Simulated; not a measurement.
Geometry (Å), basis cc-pwCVTZ:
```xyz
3

O     -1.58087     0.06927     0.19065
C     -0.63885    -0.04486    -0.50884
S      1.03000    -0.01781     0.09549
```

Output of a run of the program:

```
Functional definition: HF
integrals: 0.52 GiB planned
880 factors; integrals over basis functions are off by at most 6.5e-4 eV
mean field: 0.41 GiB planned
mean field evaluation 1: about -13882.3089 eV, gradient 2.1e1 eV
mean field evaluation 2: about -13882.3153 eV, gradient 2.1e1 eV
mean field evaluation 4: about -13884.5759 eV, gradient 3.2e0 eV
mean field evaluation 8: about -13884.7066 eV, gradient 2.2e-1 eV
mean field evaluation 16: about -13883.4365 eV, gradient 1.8e1 eV
mean field evaluation 32: about -13884.3670 eV, gradient 7.7e-1 eV
mean field evaluation 64: about -13884.3396 eV, gradient 4.0e-5 eV
mean field evaluation 96: about -13881.0174 eV, gradient 1.4e-1 eV
mean field evaluation 128: about -13881.5161 eV, gradient 1.5e-3 eV
mean field evaluation 160: about -13881.4509 eV, gradient 6.5e-1 eV
mean field evaluation 192: about -13884.3396 eV, gradient 3.2e-2 eV
mean field evaluation 224: about -13881.0189 eV, gradient 3.0e-3 eV
mean field evaluation 256: about -13879.8723 eV, gradient 3.5e0 eV
mean field evaluation 288: about -13881.3756 eV, gradient 7.6e-1 eV
mean field -13884.70884408 eV, -510.2536386261 hartree, gradient 2.0e-6 eV, S^2 2.031029; 8 other end points of the search recorded, 0 dependent functions left out
determinant -13884.70884408 eV, -510.2536386261 hartree, with singles and doubles -13899.19847773 eV, -510.7861228413 hartree
determinant -13884.33963193 eV, -510.2400703301 hartree, with singles and doubles -13898.83521906 eV, -510.7727733315 hartree
determinant -13881.78157003 eV, -510.1460632890 hartree, with singles and doubles -13895.97873305 eV, -510.6677994067 hartree
determinant -13881.51608589 eV, -510.1363069270 hartree, with singles and doubles -13896.20428339 eV, -510.6760882288 hartree
determinant -13884.70884408 eV, -510.2536386261 hartree, with singles and doubles -13899.10245260 eV, -510.7825939829 hartree
determinant -13884.33963193 eV, -510.2400703301 hartree, with singles and doubles -13898.73970875 eV, -510.7692633923 hartree
7 core orbitals not correlated
reference -13884.70884408 eV, -510.2536386261 hartree; 9, 7 occupied and 129, 131 virtual orbitals, 880 factors
second order -13.89971074 eV of doubles, -0.00000000 eV of singles
coupled cluster: 1.34 GiB planned
cycle   1  -14.39361022 eV  change   -1.7e-6 eV  update   5.3e-6
perturbative correction -0.75454581 eV, -0.0277290471 hartree
Total energy: -13899.85700011 eV, -510.8103230925 hartree
```

Write an input that produces this run.

One answer among several that fit: 
Input:
```yaml
crystal:
  periodic: [false, false, false]
  atoms:
    - {symbol: O, position_ang: [-1.58087049, 0.06927437, 0.19064789]}
    - {symbol: C, position_ang: [-0.63884525, -0.04486036, -0.50883688]}
    - {symbol: S, position_ang: [1.03000221, -0.01781455, 0.09548989]}
basis:
  gaussian:
    orbitals: cc-pwCVTZ.json
magnetization: {spin_polarized: true, initial_magnetization: 2}
correlation: {method: ccsd_t, electrons: outside_noble_gas}
```
A basis named .json is the Basis Set Exchange file of that set.
